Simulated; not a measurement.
Input (PBE0/def2-TZVP):

Input:
```yaml
crystal:
  periodic: [false, false, false]
  atoms:
    - {symbol: C, position_ang: [-0.13468339, -1.70254242, -0.01346726]}
    - {symbol: C, position_ang: [0.62070568, -0.59582440, -0.00184907]}
    - {symbol: C, position_ang: [0.02614069, 0.67530082, 0.00522470]}
    - {symbol: H, position_ang: [-1.21651456, -1.66781317, -0.01784364]}
    - {symbol: H, position_ang: [0.33619508, -2.67690930, -0.01882473]}
    - {symbol: H, position_ang: [1.70529948, -0.60535527, 0.00272993]}
    - {symbol: N, position_ang: [-0.43629138, 1.72086322, 0.01115740]}
    - {symbol: H, position_ang: [-0.84391818, 2.64243120, 0.01638639]}
basis:
  gaussian:
    orbitals: def2-TZVP
hamiltonian:
  xc: {name: PBE0}
total_charge: 1
```

Output:

```
WARN dft: RAYON_NUM_THREADS=4 ignored (pool sized by the plan → 4); use --threads N
Functional definition: PBE0
integrals: 0.05 GiB planned
871 factors; their error is unknown
mean field: 0.52 GiB planned
mean field evaluation 1: about -4644.0943 eV, gradient 6.6e1 eV
mean field evaluation 2: about -4645.5105 eV, gradient 5.9e1 eV
mean field evaluation 4: about -4653.0543 eV, gradient 4.8e0 eV
mean field evaluation 8: about -4653.1009 eV, gradient 3.8e-2 eV
mean field evaluation 16: about -4653.1016 eV, gradient 3.1e-5 eV
mean field -4653.10157042 eV, -170.9983287275 hartree, gradient 3.1e-5 eV, S^2 0.000000; 0 other end points of the search recorded, 0 dependent functions left out
reference -4653.10159521 eV, -170.9983296385 hartree; 14, 14 occupied and 134, 134 virtual orbitals, 871 factors
Total energy: -4653.10159521 eV, -170.9983296385 hartree
```
